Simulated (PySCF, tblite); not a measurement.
# CNO−: changes of charge, part 3 of 3

tblite 0.8.0 and PySCF 2.14.0. Atoms count from 0. Earlier steps stand in the parts before.

## 26. Single point (CNO radical): HF/jun-cc-pV(T+d)Z

Geometry: PBE0-D3(BJ)/ma-def2-SVP, that of another charge or spin state.

Job settings and geometry (Å):

```
{"job": {"kind": "sp", "xc": "HF", "basis": "jun-cc-pV(T+d)Z", "grid": 2}, "charge": 0, "multiplicity": 2}
N      1.207084     0.179886    -0.012605
C      0.017087     0.102150    -0.007842
O     -1.201871     0.022481    -0.002941
```

The log of the run:

```text
final grid: 33408 points
cycle   1  E = -167.1716605980  dE = -5.623e-02  |g| = 1.387e-01  |ddm| = 2.574e-01
cycle   2  E = -167.1803600202  dE = -8.699e-03  |g| = 6.597e-02  |ddm| = 1.055e-01
cycle   3  E = -167.1830657953  dE = -2.706e-03  |g| = 3.226e-02  |ddm| = 3.880e-02
cycle   4  E = -167.1844946480  dE = -1.429e-03  |g| = 2.045e-02  |ddm| = 2.916e-02
cycle   5  E = -167.1857246939  dE = -1.230e-03  |g| = 1.454e-02  |ddm| = 3.449e-02
cycle   6  E = -167.1862630003  dE = -5.383e-04  |g| = 1.058e-02  |ddm| = 1.885e-02
cycle   7  E = -167.1870903931  dE = -8.274e-04  |g| = 6.204e-03  |ddm| = 4.176e-02
cycle   8  E = -167.1873592904  dE = -2.689e-04  |g| = 1.969e-03  |ddm| = 3.021e-02
cycle   9  E = -167.1873768654  dE = -1.757e-05  |g| = 6.378e-04  |ddm| = 7.707e-03
cycle  10  E = -167.1873779030  dE = -1.038e-06  |g| = 3.033e-04  |ddm| = 1.542e-03
cycle  11  E = -167.1873781530  dE = -2.499e-07  |g| = 1.895e-04  |ddm| = 5.466e-04
cycle  12  E = -167.1873782694  dE = -1.165e-07  |g| = 1.336e-04  |ddm| = 3.953e-04
cycle  13  E = -167.1873783562  dE = -8.679e-08  |g| = 7.513e-05  |ddm| = 4.135e-04
cycle  14  E = -167.1873783901  dE = -3.387e-08  |g| = 2.707e-05  |ddm| = 3.758e-04
cycle  15  E = -167.1873783919  dE = -1.838e-09  |g| = 9.873e-06  |ddm| = 8.445e-05
converged SCF energy = -167.1873783919
```

Run time: 0.48 s. Hardware: 1 thread of Arm Neoverse V2, shared host.

## 27. Single point (CNO−): HF/jun-cc-pV(T+d)Z

Geometry: PBE0-D3(BJ)/ma-def2-SVP, that of another charge or spin state.

Job settings and geometry (Å):

```
{"job": {"kind": "sp", "xc": "HF", "basis": "jun-cc-pV(T+d)Z", "grid": 2}, "charge": -1, "multiplicity": 1}
N      1.222262     0.178541    -0.024981
C     -0.000774     0.098046    -0.015742
O     -1.171866     0.021030    -0.006975
```

The log of the run:

```text
final grid: 33408 points
cycle   1  E = -167.1834043062  dE =  3.623e-01  |g| = 6.345e-01  |ddm| = 1.423e+00
cycle   2  E = -167.2321640328  dE = -4.876e-02  |g| = 4.452e-01  |ddm| = 5.130e-01
cycle   3  E = -167.2664922064  dE = -3.433e-02  |g| = 4.191e-02  |ddm| = 2.024e-01
cycle   4  E = -167.2671568104  dE = -6.646e-04  |g| = 2.854e-02  |ddm| = 6.033e-02
cycle   5  E = -167.2673338019  dE = -1.770e-04  |g| = 5.261e-03  |ddm| = 1.798e-02
cycle   6  E = -167.2673508614  dE = -1.706e-05  |g| = 1.743e-03  |ddm| = 8.208e-03
cycle   7  E = -167.2673523966  dE = -1.535e-06  |g| = 5.128e-04  |ddm| = 2.561e-03
cycle   8  E = -167.2673525063  dE = -1.096e-07  |g| = 1.301e-04  |ddm| = 6.424e-04
cycle   9  E = -167.2673525140  dE = -7.727e-09  |g| = 2.411e-05  |ddm| = 1.864e-04
converged SCF energy = -167.2673525140
```

It took 0.27 s on 1 thread of Arm Neoverse V2, shared host.

## 28. Single point (CNO radical, [N]=C=O): HF/jun-cc-pV(T+d)Z

Geometry: PBE0-D3(BJ)/ma-def2-SVP.

Job settings and geometry (Å):

```
{"job": {"kind": "sp", "xc": "HF", "basis": "jun-cc-pV(T+d)Z", "grid": 2}, "charge": 0, "multiplicity": 2}
N      1.222262     0.178541    -0.024981
C     -0.000774     0.098046    -0.015742
O     -1.171866     0.021030    -0.006975
```

The log of the run:

```text
final grid: 33408 points
cycle   1  E = -167.1781243057  dE = -5.628e-02  |g| = 1.527e-01  |ddm| = 2.701e-01
cycle   2  E = -167.1865088536  dE = -8.385e-03  |g| = 8.147e-02  |ddm| = 1.200e-01
cycle   3  E = -167.1898387973  dE = -3.330e-03  |g| = 3.028e-02  |ddm| = 4.648e-02
cycle   4  E = -167.1906909995  dE = -8.522e-04  |g| = 1.687e-02  |ddm| = 2.160e-02
cycle   5  E = -167.1913333352  dE = -6.423e-04  |g| = 1.113e-02  |ddm| = 2.501e-02
cycle   6  E = -167.1915885373  dE = -2.552e-04  |g| = 7.685e-03  |ddm| = 1.284e-02
cycle   7  E = -167.1919431583  dE = -3.546e-04  |g| = 4.560e-03  |ddm| = 2.612e-02
cycle   8  E = -167.1920850930  dE = -1.419e-04  |g| = 1.846e-03  |ddm| = 2.138e-02
cycle   9  E = -167.1921031681  dE = -1.808e-05  |g| = 5.033e-04  |ddm| = 8.829e-03
cycle  10  E = -167.1921038191  dE = -6.511e-07  |g| = 1.900e-04  |ddm| = 1.131e-03
cycle  11  E = -167.1921038989  dE = -7.975e-08  |g| = 5.716e-05  |ddm| = 4.169e-04
cycle  12  E = -167.1921039037  dE = -4.863e-09  |g| = 1.846e-05  |ddm| = 8.682e-05
converged SCF energy = -167.1921039037
```

It took 0.41 s on 1 thread of Arm Neoverse V2, shared host.

## 29. Changes of charge: HF/jun-cc-pV(T+d)Z

This step combines the energies above: geometries from PBE0-D3(BJ)/ma-def2-SVP, zero-point and thermal terms from PBE0-D3(BJ)/ma-def2-SVP.

Job settings and geometry (Å):

```
{"job": {"kind": "rx", "dirs": [1], "geom": {"xc": "PBE0", "basis": "ma-def2-SVP", "d3": "d3bj", "grid": 1}, "hess": 1, "level": {"xc": "HF", "basis": "jun-cc-pV(T+d)Z"}}, "charge": -1, "multiplicity": 1}
N      1.207084     0.179886    -0.012605
C      0.017087     0.102150    -0.007842
O     -1.201871     0.022481    -0.002941
```

Output (the driver's rows laid out field by field):

```text
ionisation and electron attachment, HF/jun-cc-pV(T+d)Z // PBE0-D3(BJ)/ma-def2-SVP

row 1
  change                  oxidation
  charge                  0
  multiplicity            2
  vertical_ev             2.3342
  vertical_s2             0.895
  formula                 CNO
  smiles                  [N]=C=O
  kept                    yes
  pieces                  1
  point_group             Cinfv
  adiabatic_electronic_ev 2.2056
  adiabatic_ev            2.1844
  free_energy_ev          2.1654
  s2                      0.841
  bonds_moved             1 2 1.222 1.174; 0 1 1.193 1.226
  spin_on                 0 N 0.878; 2 O 0.455; 1 C -0.333
  charge_moved            0 N 0.445; 2 O 0.42; 1 C 0.135
  vertical_back_ev        2.0476
  relaxation_parent_ev    0.158
  relaxation_ion_ev       0.1286
  reorganisation_ev       0.2866
```

It took 1.5 s on 1 thread of Arm Neoverse V2, shared host.

Energy taken up on oxidation, or given off on reduction (eV; adiabatic with zero-point energy):

| change | product | vertical | adiabatic | free energy | reorganisation | ⟨S²⟩ |
| --- | --- | --- | --- | --- | --- | --- |
| oxidation (multiplicity 2) | [N]=C=O | 2.33 | 2.18 | 2.17 | 0.29 | 0.84 |

On oxidation to multiplicity 2 charge changes most on N0 (+0.45 e), O2 (+0.42 e), C1 (+0.14 e); the spin sits on N0 (0.88), O2 (0.46), C1 (-0.33); the bond C1–O2 goes from 1.222 to 1.174 Å.

## 30. Results

This closing draws on all 3 parts.

| quantity | value |
| --- | --- |
| strongest single infrared mode (GFN2-xTB) | 2466 cm⁻¹, 889 km/mol |
| zero-point energy (GFN2-xTB) | 6.9 kcal/mol |
| point group | Cinfv |
| rotational constants (main isotopes) | 11.59, 11.59 GHz |
| energy to remove an electron (B3LYP-D3(BJ)/ma-def2-TZVP) | vertical 3.63 eV, adiabatic 3.52 eV |
| energy to remove an electron (CCSD(T)/jun-cc-pV(T+d)Z) | vertical 3.62 eV, adiabatic 3.50 eV |
| energy to remove an electron (MP2/jun-cc-pV(T+d)Z) | vertical 4.28 eV, adiabatic 3.99 eV |
| energy to remove an electron (HF/jun-cc-pV(T+d)Z) | vertical 2.33 eV, adiabatic 2.18 eV |

No mode is imaginary among the 4: a minimum at this level. The strongest single mode, at 2466 cm⁻¹, moves mainly C1. Unscaled tight-binding wavenumbers are off by several per cent, some by more. Its intensities can rank the bands wrongly. The optimisation took 2 steps and gained 0.036 eV; among the close pairs (by a distance rule), N0–C1 changed most, from 1.168 to 1.193 Å (PBE0/ma-def2-SVP). At B3LYP-D3(BJ)/ma-def2-TZVP, relaxation with the zero-point term after oxidation moves the energy taken up from 3.63 eV (vertical) to 3.52 eV (adiabatic, with zero-point energy). In steps 16, 21, 26 the state is spin-contaminated.
